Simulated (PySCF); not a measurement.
Species: 1-fluoropropane, C3H7F.
Z-matrix (Å and degrees, PBE0-D3(BJ)/def2-TZVP geometry), rows numbered from 1:
```
C 
C   1  1.5197
C   2  1.5070  1  111.46
F   3  1.3845  2  110.55  1   179.94
H   1  1.0933  2  111.42  3   -61.09
H   1  1.0910  2  111.02  3   178.98
H   1  1.0934  2  111.38  3    59.11
H   2  1.0939  1  110.43  3   121.03
H   2  1.0941  1  110.38  3  -120.94
H   3  1.0954  2  111.25  1    60.48
H   3  1.0953  2  111.18  1   -60.65
```

The calculation used PBE0-D3(BJ)/def2-TZVP geometry optimisation, gas phase in PySCF.

Masses are those of the commonest isotopes; rigid-rotor values at the optimised geometry. The values belong to one conformer with, in the numbering `[CH3:1][CH2:2][CH2:3][F:4]`, C1–C2–C3–F4 180°.

Task: What are A, B and C (GHz)?

Result: Ia = 18.42, Ib = 133.88, Ic = 142.85 u·Å²; 505379 MHz·u·Å²/I gives 27437, 3775 and 3538 MHz, that is A = 27.437, B = 3.7750, C = 3.5378 GHz.

Task: Classify the top.

Result: A near-prolate asymmetric top: κ = (2 × 3775 − 27437 − 3538)/(27437 − 3538) = -0.98.

Task: Is it planar, by Δ = Ic − Ia − Ib?

Result: Not planar: Δ = Ic − Ia − Ib = -9.44 u·Å². For a rigid frame Δ = −2 Σ m c², so Σ m c² = 4.72 u·Å² lies off the ab plane, practically all of it from hydrogen. The atom farthest from that plane is 0.89 Å away.

Task: Give the coordinates in the principal-axis frame, origin at the centre of mass.

Result: The sense of each axis is arbitrary; atoms in the order of the calculation.
| atom | mass (u) | a (Å) | b (Å) | c (Å) |
| --- | --- | --- | --- | --- |
| C1 | 12.000 | -1.989 | -0.141 | 0.000 |
| C2 | 12.000 | -0.621 | 0.521 | 0.000 |
| C3 | 12.000 | 0.486 | -0.500 | 0.000 |
| F4 | 18.998 | 1.723 | 0.123 | 0.000 |
| H5 | 1.008 | -2.133 | -0.758 | -0.892 |
| H6 | 1.008 | -2.785 | 0.605 | 0.018 |
| H7 | 1.008 | -2.120 | -0.786 | 0.873 |
| H8 | 1.008 | -0.508 | 1.164 | -0.878 |
| H9 | 1.008 | -0.509 | 1.162 | 0.880 |
| H10 | 1.008 | 0.437 | -1.139 | -0.888 |
| H11 | 1.008 | 0.437 | -1.137 | 0.890 |

Task: Where do the levels up to J = 4 lie, in cm⁻¹?

Result: Above 0(0,0):
J = 1: 1(0,1) 0.2439, 1(1,1) 1.0332, 1(1,0) 1.0411
J = 2: 2(0,2) 0.7317, 2(1,2) 1.5131, 2(1,1) 1.5369, 2(2,1) 3.9047, 2(2,0) 3.9047
J = 3: 3(0,3) 1.4633, 3(1,3) 2.2330, 3(1,2) 2.2805, 3(2,2) 4.6364, 3(2,1) 4.6367, 3(3,1) 8.6026, 3(3,0) 8.6026
J = 4: 4(0,4) 2.4384, 4(1,4) 3.1928, 4(1,3) 3.2719, 4(2,3) 5.6121, 4(2,2) 5.6130, 4(3,2) 9.5784, 4(3,1) 9.5784, 4(4,1) 15.1308, 4(4,0) 15.1308

Task: Which lines would a microwave search look for?

Result: The dipole components are |μa| = 1.83 D, |μb| = 0.56 D, |μc| = 0.00 D; the mirror of this Cs structure is the ab plane, so μc vanishes by symmetry and there are no c-type lines. The squared components, which scale the intensities, stand as 1.00 : 0.10 (a : b). Some lines, for components of 0.1 D or more:

```json
{"type": "a", "branch": "Q", "J(Ka,Kc)": "2(1,1) ← 2(1,2)", "MHz": "712", "lower level (cm⁻¹)": "1.513"}
{"type": "a", "branch": "R", "J(Ka,Kc)": "1(0,1) ← 0(0,0)", "MHz": "7313", "lower level (cm⁻¹)": "0.000"}
{"type": "a", "branch": "R", "J(Ka,Kc)": "2(1,2) ← 1(1,1)", "MHz": "14388", "lower level (cm⁻¹)": "1.033"}
{"type": "a", "branch": "R", "J(Ka,Kc)": "2(0,2) ← 1(0,1)", "MHz": "14624", "lower level (cm⁻¹)": "0.244"}
{"type": "a", "branch": "R", "J(Ka,Kc)": "2(1,1) ← 1(1,0)", "MHz": "14863", "lower level (cm⁻¹)": "1.041"}
{"type": "b", "branch": "Q", "J(Ka,Kc)": "1(1,0) ← 1(0,1)", "MHz": "23899", "lower level (cm⁻¹)": "0.244"}
{"type": "b", "branch": "Q", "J(Ka,Kc)": "2(1,1) ← 2(0,2)", "MHz": "24138", "lower level (cm⁻¹)": "0.732"}
{"type": "b", "branch": "R", "J(Ka,Kc)": "1(1,1) ← 0(0,0)", "MHz": "30974", "lower level (cm⁻¹)": "0.000"}
{"type": "b", "branch": "R", "J(Ka,Kc)": "2(1,2) ← 1(0,1)", "MHz": "38050", "lower level (cm⁻¹)": "0.244"}
{"type": "b", "branch": "Q", "J(Ka,Kc)": "2(2,0) ← 2(1,1)", "MHz": "70986", "lower level (cm⁻¹)": "1.537"}
{"type": "b", "branch": "Q", "J(Ka,Kc)": "2(2,1) ← 2(1,2)", "MHz": "71696", "lower level (cm⁻¹)": "1.513"}
{"type": "b", "branch": "R", "J(Ka,Kc)": "2(2,1) ← 1(1,0)", "MHz": "85847", "lower level (cm⁻¹)": "1.041"}
{"type": "b", "branch": "R", "J(Ka,Kc)": "2(2,0) ← 1(1,1)", "MHz": "86086", "lower level (cm⁻¹)": "1.033"}
```

Task: Estimate the classical rotational partition function at 10 K, 50 K and 298.15 K.

Result: Point group Cs, symmetry number σ = 1; q = (√π/σ)·√((kT/h)³/(ABC)), k/h = 20836.6 MHz/K: 279 at 10 K, 3110 at 50 K, 45300 at 298.15 K.

No PBE0-D3(BJ)/def2-TZVP frequencies stand behind this structure, so it isn't proved a minimum. No vibrational averaging or centrifugal distortion is included, and the geometry carries the error of its method. A rigid rotor knows nothing of internal rotation, which can split or shift real lines.

The PBE0-D3(BJ)/def2-TZVP geometry optimisation behind this (11 atoms in its input) needed 21 s (wall time) on one thread of Intel Xeon 6975P-C, with a peak memory of 0.72 GiB. The host was shared, so the time is rough.
